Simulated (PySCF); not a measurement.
**OH (SMILES [OH]) at FCI/6-31G**

Aim: the vertical doublet–quartet gap of OH at FCI/6-31G, from 2 runs. The job is set up through a Python script.

Program for the calculation: PySCF 2.14.0.

9 further runs of the same task are left out: 9 set aside as unsound or not needed.

## Step 1: The molecule

OH has 2 atoms, charge 0, and is taken as a doublet. As SMILES, `[OH]`. Geometry: relaxed at GFN2-xTB.

Bond lengths: O1–H2 0.963 Å.

## Step 2: The energy at FCI/6-31G

Contents of job.py:

```python
from pyscf import gto, scf, mcscf

system = gto.M(
    atom=[
    ('O', (0.411770, -0.131830, 0.212430)),
    ('H', (-0.411770, 0.131830, -0.212430)),
],
    basis='6-31g',
    max_memory=1860,
    spin=1,
    verbose=3,
)

hf = scf.ROHF(system)
hf.conv_tol = 1e-10
hf.kernel()
if not hf.converged:
    hf = hf.newton().run(hf.mo_coeff, hf.mo_occ)

cas = mcscf.CASCI(hf, hf.mo_coeff.shape[-1] - 1, (system.nelec[0] - 1, system.nelec[1] - 1))  # full CI above the frozen core
cas.fix_spin_(ss=0.75)
cas.kernel()
e_tot = cas.e_tot
print('Final energy', e_tot)
```

On the command line:

```
OMP_NUM_THREADS=1 python job.py
```

The program printed:

```text
converged SCF energy = -75.361853444381
CASCI E = -75.4616501032925  E(CI) = -19.6558843156910  S^2 = 0.7500000
Final energy -75.4616501032925
```

It took 0.76 s on 1 thread of Intel Xeon Platinum 8375C at 2.90GHz (Ice Lake), shared host; peak memory 0.12 GiB.

## Step 3: The quartet

Contents of run.py:

```python
from pyscf import gto, scf, mcscf

system = gto.M(
    atom='''
O        0.411770      -0.131830       0.212430
H       -0.411770       0.131830      -0.212430
''',
    spin=3,
    max_memory=1860,
    basis='6-31g',
    verbose=3,
)

mf = scf.ROHF(system)
mf.conv_tol = 1e-10
mf.kernel()
if not mf.converged:
    mf = mf.newton().run(mf.mo_coeff, mf.mo_occ)

cas = mcscf.CASCI(mf, mf.mo_coeff.shape[-1] - 1, (system.nelec[0] - 1, system.nelec[1] - 1))  # full CI above the frozen core
cas.fix_spin_(ss=3.75)
cas.kernel()
e_tot = cas.e_tot
print('E = %.10f Eh' % e_tot)
```

On the command line:

```
OMP_NUM_THREADS=1 python run.py
```

The program printed:

```text
converged SCF energy = -75.0992426044611
CASCI E = -75.1659399873772  E(CI) = -19.3600464945905  S^2 = 3.7500000
E = -75.1659399874 Eh
```

Run time: 0.74 s. Hardware: 1 thread of Intel Xeon Platinum 8375C at 2.90GHz (Ice Lake), shared host; peak memory 0.12 GiB.

## Step 4: Outcome

At FCI/6-31G, 1 core orbital frozen:

| quantity | value |
| --- | --- |
| doublet: total energy | -75.46165 Eh |
| doublet: dipole moment (Hartree–Fock density) | 2.15 D |
| doublet: correlation energy (1 core orbital frozen) | -99.8 mEh |
| quartet: total energy | -75.16594 Eh |
| quartet: dipole moment (Hartree–Fock density) | 2.41 D |
| quartet: correlation energy (1 core orbital frozen) | -66.7 mEh |
| vertical energy of the quartet above the doublet | 8.047 eV |

In words: At this shape the quartet lies 8.05 eV (186 kcal/mol) above the doublet.
